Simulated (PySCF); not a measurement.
What binds to dimethyl ether, and how strongly

Gas-phase complexes of dimethyl ether, each in one structure from a short search with a few starts, optimised by PBE0-D3(BJ)/def2-SVPD or PBE0-D3(BJ)/def2-TZVPD; other ways of binding may lie lower. Energies in kcal/mol, wB97M-D3(BJ)/def2-TZVPD, counterpoise-corrected (PySCF): interaction is complex less parts frozen as they stand in it, binding adds what it costs to deform them. Contacts are written partner···dimethyl ether; electrostatic, Pauli and orbital are terms of the uncorrected same energy, whose rest is dispersion or correlation.

1 other partner is left out, for which the search missed the form known or expected to bind best.

No frequency run checks that these structures are minima. 1 further partner within 0.25 kcal/mol of a listed one is not ranked.

Problem. Order these partners of dimethyl ether by binding energy, strongest first: borane, hydrogen fluoride, ammonia, beryllium hydride, hydrogen chloride, hydrogen bromide, gallane, methane.

Solution. beryllium hydride (-23.0), borane (-22.2), gallane (-16.8), hydrogen fluoride (-10.1), hydrogen chloride (-6.6), hydrogen bromide (-5.7), ammonia (-3.2), methane (-1.0).
```json
{"partner": "beryllium hydride", "contact": "Be···O", "distance (Å)": "1.65", "binding": "-23.0", "interaction": "-31.8", "electrostatic": "-56.8", "Pauli": "61.6", "orbital": "-34.8"}
{"partner": "borane", "contact": "B···O", "distance (Å)": "1.63", "binding": "-22.2", "interaction": "-33.9", "electrostatic": "-65.1", "Pauli": "93.0", "orbital": "-59.1"}
{"partner": "gallane", "contact": "Ga···O", "distance (Å)": "2.15", "binding": "-16.8", "interaction": "-19.0", "electrostatic": "-40.1", "Pauli": "42.7", "orbital": "-19.6"}
{"partner": "hydrogen fluoride", "contact": "H···O", "distance (Å)": "1.60", "binding": "-10.1", "interaction": "-10.5", "electrostatic": "-18.0", "Pauli": "19.7", "orbital": "-11.1"}
{"partner": "hydrogen chloride", "contact": "H···O", "distance (Å)": "1.64", "binding": "-6.6", "interaction": "-7.5", "electrostatic": "-18.1", "Pauli": "25.5", "orbital": "-13.1"}
{"partner": "hydrogen bromide", "contact": "H···O", "distance (Å)": "1.65", "binding": "-5.7", "interaction": "-6.5", "electrostatic": "-18.1", "Pauli": "26.9", "orbital": "-13.6"}
{"partner": "ammonia", "contact": "H···O", "distance (Å)": "2.10", "binding": "-3.2", "interaction": "-3.1", "electrostatic": "-5.2", "Pauli": "5.2", "orbital": "-1.9"}
{"partner": "methane", "contact": "H···O", "distance (Å)": "2.47", "binding": "-1.0", "interaction": "-1.0", "electrostatic": "-1.5", "Pauli": "1.8", "orbital": "-0.5"}
```

Cost: 9 timed runs behind this (inputs of 11 to 14 atoms) took 33 s to 2.2 min of wall time each (median 50 s), on one thread of various AMD EPYC, Arm Neoverse and Intel Xeon processors. The hosts were shared with other jobs, which can slow a run.
